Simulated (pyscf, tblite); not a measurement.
`[CH3][SiH3]` + `[H]` [doublet] -> `[CH3][SiH2]` [doublet] + `[H][H]`: energy along the mass-weighted descent from the GFN2-xTB with spin polarisation saddle (tblite), relative to the relaxed reactant side, a complex of the molecules.

(s (amu^1/2 bohr), E (kcal/mol)): (-1.49, 0.3); (-1.37, 0.4); (-1.14, 0.7); (-0.600, 3.5); (0.240, 8.7); (0.504, 8.4); (0.688, 8.1); (0.846, 8.0); (0.961, 7.9); (1.05, 7.8); (1.15, 7.8)

Question: The GFN2-xTB with spin polarisation barrier from the reactant side is 8.9 kcal/mol. What does ωB97X-D3(BJ) (PySCF) give from its own reactant-side minimum, in def2-SVP and in def2-TZVP?

Answer: 4.4 kcal/mol in the double-zeta basis after reoptimising the saddle, and 4.7 kcal/mol in the triple-zeta single point, so the tight-binding barrier lies 4.2 kcal/mol over the latter. The imaginary mode goes from 911i to 958i cm⁻¹.
